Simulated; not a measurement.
Input (B3LYP-D3(BJ)/def2-TZVP):

Input:
```yaml
crystal:
  periodic: [false, false, false]
  atoms:
    - {symbol: C, position_ang: [1.01404333, 0.09476568, -0.19754923]}
    - {symbol: N, position_ang: [-0.08077934, 0.16666250, 0.35582896]}
    - {symbol: H, position_ang: [-0.89621394, -0.21551773, -0.17944053]}
basis:
  gaussian:
    orbitals: def2-TZVP
hamiltonian:
  xc: b3lyp
  dispersion: d3bj
magnetization: {spin_polarized: true, initial_magnetization: 2}
relax: {f_tol: 0.002, max_steps: 150}
```

End of the output:

```
reference -2538.10646697 eV, -93.2736922707 hartree; 8, 6 occupied and 60, 62 virtual orbitals, 379 factors
relax step   3: F+E_penalty+E_count = -2538.15035769 eV  Δ(F+E_penalty+E_count) = -4.419e-3 eV  max|allowed force component| = 7.960e-2 eV/Å  Δτ_max = 0.0085 Å  (41 SCF iters, accepted)
these checks for a lower state are left out or cut short: starts, cluster_reference, orbital_swaps, neighbouring_geometries, increment
integrals: 0.01 GiB planned
379 factors; their error is unknown
mean field: 0.14 GiB planned
mean field -2538.10673140 eV, -93.2737019884 hartree, gradient 2.4e-5 eV, S^2 2.014185; 0 other end points of the search recorded, 0 dependent functions left out
the calculation of the forces begins
reference -2538.10690498 eV, -93.2737083675 hartree; 8, 6 occupied and 60, 62 virtual orbitals, 379 factors
relax step   4: F+E_penalty+E_count = -2538.15080065 eV  Δ(F+E_penalty+E_count) = -4.430e-4 eV  max|allowed force component| = 4.328e-2 eV/Å  Δτ_max = 0.0038 Å  (42 SCF iters, accepted)
these checks for a lower state are left out or cut short: starts, cluster_reference, orbital_swaps, neighbouring_geometries, increment
integrals: 0.01 GiB planned
379 factors; their error is unknown
mean field: 0.14 GiB planned
mean field -2538.10678648 eV, -93.2737040125 hartree, gradient 2.4e-5 eV, S^2 2.014189; 0 other end points of the search recorded, 0 dependent functions left out
the calculation of the forces begins
reference -2538.10696011 eV, -93.2737103933 hartree; 8, 6 occupied and 60, 62 virtual orbitals, 379 factors
relax step   5: F+E_penalty+E_count = -2538.15085813 eV  Δ(F+E_penalty+E_count) = -5.748e-5 eV  max|allowed force component| = 2.619e-4 eV/Å  Δτ_max = 0.0015 Å  (42 SCF iters, accepted)
integrals: 0.01 GiB planned
379 factors; their error is unknown
mean field: 0.14 GiB planned
mean field evaluation 64: about -2538.0995 eV, gradient 3.4e-1 eV
mean field -2538.10678648 eV, -93.2737040125 hartree, gradient 6.3e-5 eV, S^2 2.014189; 1 other end points of the search recorded, 0 dependent functions left out
the calculation of the forces begins
reference -2538.10696011 eV, -93.2737103933 hartree; 8, 6 occupied and 60, 62 virtual orbitals, 379 factors
Total energy: -2538.15103176 eV, -93.2753299966 hartree
Atom 0 at     1.016211     0.090405    -0.207817 Å, force    -0.000015    -0.000060    -0.000126 eV/Å
Atom 1 at    -0.094652     0.171280     0.370900 Å, force    -0.000247     0.000020     0.000133 eV/Å
Atom 2 at    -0.884508    -0.215774    -0.184244 Å, force     0.000262     0.000040    -0.000007 eV/Å
Dipole moment:    -0.079010    -0.090698    -0.168555 e Å
```
